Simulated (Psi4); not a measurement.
# C2ClF3 (SMILES FC(F)=C(F)Cl) at CCSD/cc-pVDZ

Aim: the energy change on altering one bond length of C2ClF3 at CCSD/cc-pVDZ, from 2 runs. 

The results are computed with Psi4 1.11.

1 further run of the same task is left out (set aside as unsound or not needed).

### Step 1. Starting point

The species is C2ClF3 (6 atoms), meant as a singlet with charge 0. As SMILES, `FC(F)=C(F)Cl`. The coordinates come from a PBE0-D4/def2-TZVP relaxation.

Bond lengths: F1–C2 1.308 Å, C2–F3 1.307 Å, C2–C4 1.324 Å, C4–F5 1.324 Å, C4–Cl6 1.693 Å. Angles: F1–C2–F3 112.6°, F1–C2–C4 123.3°, F3–C2–C4 124.1°, C2–C4–F5 120.3°, C2–C4–Cl6 123.9°, F5–C4–Cl6 115.8°.

### Step 2. A single-point energy at CCSD/cc-pVDZ

calc.py reads:

```python
import psi4

psi4.set_memory('2200 MB')
psi4.set_num_threads(1)
psi4.core.set_output_file('psi4.out', False)

molecule = psi4.geometry("""
F      0.754980    -1.638860     0.121480
C     -0.084770    -0.642210     0.238150
F     -1.171340    -0.974840     0.883330
C      0.149100     0.567290    -0.247440
F      1.278540     0.821980    -0.890380
Cl    -0.926530     1.866650    -0.105120
symmetry c1
""")

options = {'basis': 'cc-pVDZ', 'puream': True, 'e_convergence': 1e-09, 'd_convergence': 1e-08, 'scf_type': 'pk', 'num_frozen_docc': 10}
psi4.set_options(options)

E = psi4.energy("ccsd")
print(f'ccsd energy: {E:.10f} Eh')
```

On the command line:

```console
$ python calc.py
```

psi4.out:

```text
[...]
  Running in c1 symmetry.
[...]
  Nuclear repulsion =  295.745276287558966
[...]
  Multiplicity = 1
[...]
  Nalpha       = 28
  Nbeta        = 28
[...]
    Number of basis functions: 88
[...]
   @RHF iter   1:  -833.43584760181534   -2.83574e-01   4.55749e-03 DIIS/ADIIS
[...]
   @RHF iter  12:  -833.50486654369888   -2.27374e-12   6.38989e-09 DIIS
[...]
    Orbital Energies [Eh]
    ---------------------
    Doubly Occupied:
       1A   -104.877644     2A    -26.375409     3A    -26.372169
       4A    -26.354903     5A    -11.452300     6A    -11.406599
       7A    -10.605155     8A     -8.072961     9A     -8.069096
      10A     -8.068888    11A     -1.734613    12A     -1.680088
      13A     -1.668647    14A     -1.204169    15A     -1.065986
      16A     -0.902259    17A     -0.834770    18A     -0.820332
      19A     -0.793611    20A     -0.733117    21A     -0.732313
      22A     -0.711363    23A     -0.709650    24A     -0.684733
      25A     -0.611120    26A     -0.537664    27A     -0.503124
      28A     -0.384302
[...]
  @RHF Final Energy:  -833.50486654369888
   => Energetics <=
    Nuclear Repulsion Energy =            295.7452762875589656
    One-Electron Energy =               -1742.5663121978609524
    Two-Electron Energy =                 613.3161693666031624
    Total Energy =                       -833.5048665436988813
[...]
 Multipole Moments:
 ------------------------------------------------------------------------------------
     Multipole            Electronic (a.u.)      Nuclear  (a.u.)        Total (a.u.)
 ------------------------------------------------------------------------------------
 L = 1.  Multiply by 2.5417464519 to convert [e a0] to [Debye]
 Dipole X            :          0.2723038           -0.4576464           -0.1853427
 Dipole Y            :         -0.9021695            0.9612407            0.0590712
 Dipole Z            :          0.1386156           -0.0638291            0.0747865
 Magnitude           :                                                    0.2084090
[...]
      * MP2 total energy                      = -834.446721577990161
[...]
      * CCSD total energy                     = -834.470823820382975
```

The script printed:

```text
ccsd energy: -834.4708238204 Eh
```

It took 54 s on 1 thread of Intel Xeon Platinum 8259CL at 2.50GHz (Skylake/Cascade Lake), shared host; peak memory 0.59 GiB.

### Step 3. The distorted shape, same level

c2clf3.xyz reads:

```xyz
6
C2ClF3
F      0.585555    -1.677065     0.217926
C     -0.254195    -0.680415     0.334596
F     -1.340765    -1.013045     0.979776
C     -0.020325     0.529085    -0.150994
F      1.278540     0.821980    -0.890380
Cl    -1.095955     1.828445    -0.008674
```

run_ase.py reads:

```python
import numpy as np
from ase.calculators.psi4 import Psi4
from ase.io import read

a = read('c2clf3.xyz')
calc = Psi4(atoms=a, method='ccsd', basis='cc-pVDZ', memory='2200MB', num_threads=1, charge=0, multiplicity=1, label='psi4-calc')
calc.psi4.set_options({'puream': True, 'e_convergence': 1e-09, 'd_convergence': 1e-08, 'scf_type': 'pk', 'num_frozen_docc': 10})
a.calc = calc

print(f'energy: {a.get_potential_energy():.6f} eV')
```

On the command line:

```console
$ python run_ase.py
```

psi4-calc.dat:

```text
[...]
  Running in c1 symmetry.
[...]
  Nuclear repulsion =  288.950452344180235
[...]
  Multiplicity = 1
[...]
  Nalpha       = 28
  Nbeta        = 28
[...]
    Number of basis functions: 88
[...]
   @RHF iter   1:  -833.39188138364102   -5.74308e-01   4.98064e-03 DIIS/ADIIS
[...]
   @RHF iter  13:  -833.47770461540279    0.00000e+00   3.53395e-09 DIIS
[...]
    Orbital Energies [Eh]
    ---------------------
    Doubly Occupied:
       1A   -104.889162     2A    -26.391041     3A    -26.382144
       4A    -26.328015     5A    -11.474647     6A    -11.417369
       7A    -10.615893     8A     -8.083713     9A     -8.079797
      10A     -8.079534    11A     -1.746571    12A     -1.681919
      13A     -1.587229    14A     -1.214268    15A     -1.072762
      16A     -0.906848    17A     -0.838297    18A     -0.801194
      19A     -0.777630    20A     -0.721938    21A     -0.703846
      22A     -0.699378    23A     -0.676664    24A     -0.670215
      25A     -0.620035    26A     -0.550301    27A     -0.508130
      28A     -0.401050
[...]
  @RHF Final Energy:  -833.47770461540279
   => Energetics <=
    Nuclear Repulsion Energy =            288.9504523441802348
    One-Electron Energy =               -1729.0171338110467332
    Two-Electron Energy =                 606.5889768514638263
    Total Energy =                       -833.4777046154027857
[...]
 Multipole Moments:
 ------------------------------------------------------------------------------------
     Multipole            Electronic (a.u.)      Nuclear  (a.u.)        Total (a.u.)
 ------------------------------------------------------------------------------------
 L = 1.  Multiply by 2.5417464519 to convert [e a0] to [Debye]
 Dipole X            :          0.0055868           -0.5135108           -0.5079240
 Dipole Y            :         -1.0079936            0.9486434           -0.0593502
 Dipole Z            :          0.3043524           -0.0320281            0.2723243
 Magnitude           :                                                    0.5793701
[...]
      * MP2 total energy                      = -834.428899138336647
[...]
      * CCSD total energy                     = -834.452324024195946
```

On the terminal:

```text
energy: -22706.604308 eV
```

It took 53 s on 1 thread of Intel Xeon Platinum 8259CL at 2.50GHz (Skylake/Cascade Lake), shared host; peak memory 0.55 GiB.

### Step 4. Results

Level: CCSD/cc-pVDZ, 10 core orbitals frozen.

| quantity | value |
| --- | --- |
| first shape: total energy | -834.47082 Eh |
| first shape: HOMO energy (Hartree–Fock orbitals) | -10.46 eV |
| first shape: LUMO energy (Hartree–Fock orbitals) | 4.67 eV |
| first shape: HOMO–LUMO gap (Hartree–Fock orbitals) | 15.13 eV |
| first shape: correlation energy (10 core orbitals frozen) | -966.0 mEh |
| first shape: T1 diagnostic | 0.012 |
| distorted shape: total energy | -834.45232 Eh |
| distorted shape: HOMO energy (Hartree–Fock orbitals) | -10.91 eV |
| distorted shape: LUMO energy (Hartree–Fock orbitals) | 4.21 eV |
| distorted shape: HOMO–LUMO gap (Hartree–Fock orbitals) | 15.12 eV |
| distorted shape: correlation energy (10 core orbitals frozen) | -974.6 mEh |
| distorted shape: T1 diagnostic | 0.013 |
| energy change with the C4–F5 bond stretched from 1.324 to 1.523 Å | 0.503 eV |

What this shows: With the C4–F5 bond stretched from 1.324 to 1.523 Å the energy rises by 0.50 eV (48.6 kJ/mol). The first shape isn't relaxed at this level, so the change isn't measured from a minimum.
